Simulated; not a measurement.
## KAg₂: from a trial structure to a relaxed crystal

All numbers below come from DFT PBE, scalar-relativistic, plane waves, PAW. Cutoff 420 eV, Γ-centred k mesh, Gaussian smearing, no spin polarisation in the final step.

KAg₂ was placed on the CaCl2 structure type (Pnnm, No. 58), with K in place of Ca, Ag in place of Cl, at a guessed volume.

```
K Ag
1.0
     5.98130    0.00000    0.00000
     0.00000    6.16342    0.00000
     0.00000    0.00000    4.02588
K Ag
2 4
Direct
  0.50000 0.50000 0.50000
  0.00000 0.00000 0.00000
  0.22500 0.82500 0.50000
  0.72500 0.67500 0.00000
  0.77500 0.17500 0.50000
  0.27500 0.32500 0.00000
```

Cell and atoms relax at zero pressure; the relaxation can't lower the symmetry of the start. After a coarse first stage the cell is made exact in the group found at 0.06 Å.

Energies over the elements count from the elements' standard structures at the same level, with no empirical corrections.

Task: Describe the relaxed structure.

Result: It ends in I4/mmm (No. 139). Conventional cell: a = 6.496 Å, c = 5.386 Å. Around K lie 8 Ag at 3.52 Å; around Ag lie 2 Ag at 2.69 Å and 4 K at 3.52 Å.

Space group I4/mmm (No. 139). a = 6.496 Å, b = 6.496 Å, c = 5.386 Å, α = 90.00°, β = 90.00°, γ = 90.00°
```tsv
atom	site	symmetry	x	y	z
K	2a	4/mmm	0.0000	0.0000	0.0000
Ag	4d	-4m2	0.5000	0.0000	0.2500
```

Task: What are its volume, energy, density and gap?

Result: The volume per atom is 37.88 Å³, the density is 3.72 g/cm³ and the energy over the elements is 0.23 eV/atom. The gap on the 12×12×12 mesh is 0 eV (a metal).

The final run used a 12×12×12 mesh on its 3-atom cell and 0.10 eV smearing. The k mesh leaves about 4 meV/atom of noise in metals. A structure relaxed within its symmetry needn't be a true minimum.

Cost: 3 runs of about 3.8 core-minutes in all, on Intel Xeon 6975P-C (Granite Rapids) (shared hosts).